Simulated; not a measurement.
Two isomers of C5H8: A = `C1C[C@H]2C[C@@H]12`, B = `CC1=CC1C`.

Gas-phase electronic energies from the program, PBE0-D4/def2-TZVP geometries. CCSD(T)/CBS adds triple-zeta CCSD(T) − MP2 to the extrapolated MP2 energy (def2 sets, frozen cores). Functionals use def2-TZVPP. B3LYP here is the variant with VWN-RPA as its local correlation; programs differ in this.

A:

Z-matrix (Å, degrees):
```
C
C 1 1.522
C 1 1.553 2 89.4
H 1 1.094 2 115.8 3 -120.1
H 1 1.090 2 113.2 3 113.6
C 2 1.492 1 109.9 3 57.4
C 2 1.522 1 90.6 3 0.0
H 2 1.083 1 125.8 3 -141.4
H 3 1.090 1 111.9 2 114.8
H 3 1.094 1 117.1 2 -118.9
H 6 1.087 2 120.0 1 31.7
H 6 1.084 2 115.4 1 175.3
H 7 1.083 2 128.9 1 -139.4
```

B:

```xyz
13

C    -0.686    1.619    0.944
C    -0.548    0.214    0.544
C    -1.045   -0.951    0.291
C     0.436   -0.827    0.107
C     1.071   -0.796   -1.263
H    -0.314    2.280    0.155
H    -1.725    1.879    1.156
H    -0.084    1.822    1.835
H    -1.900   -1.604    0.225
H     1.085   -1.266    0.872
H     0.397   -0.337   -1.992
H     1.307   -1.806   -1.615
H     2.005   -0.226   -1.259
```

Task: Which is lower in electronic energy at CCSD(T)/CBS, and by how much? (Best estimate.)

Result: Computed: A, by 14.3 kcal/mol.

Task: Give E(B) − E(A) in kcal/mol with B3LYP, CCSD(T)/def2-TZVPP, MP2/def2-TZVPP, PBE0-D4, r2SCAN-D4, PBE-D4, B3LYP-D4. (Estimate.)

Result: the program gave: B3LYP 9.7, CCSD(T)/def2-TZVPP 14.8, MP2/def2-TZVPP 16.0, PBE0-D4 16.5, r2SCAN-D4 13.7, PBE-D4 13.7, B3LYP-D4 10.5. None reverses the order clearly.

Largest T1 diagnostic: 0.009.

In def2-TZVPP, CCSD(T) changes the Hartree–Fock value by +3.5 kcal/mol (the triples alone add −0.3 kcal/mol) and MP2 changes it by +4.6 kcal/mol. From PBE to PBE0 (25 % exact exchange), in def2-TZVPP and without D4, E(B) − E(A) moves by +2.9 kcal/mol.

Wall times of runs on species here (13 atoms): PBE-D4/def2-TZVPP single point (2 runs), 2.7 to 2.8 s each; PBE0-D4/def2-TZVPP single point (2 runs), 2.9 to 4.5 s each; B3LYP-D4/def2-TZVPP single point (2 runs), 4.6 to 5 s each; PBE0-D4/def2-TZVP relaxation (2 runs), 18 to 21 s each; PBE0-D4/def2-TZVP vibrational analysis, 95 s; CCSD(T)/def2-TZVPP single point (2 runs), 60 s to 3.1 min each. They ran on 4 threads of Arm Neoverse V1. The hosts were shared, and the program was a development build.
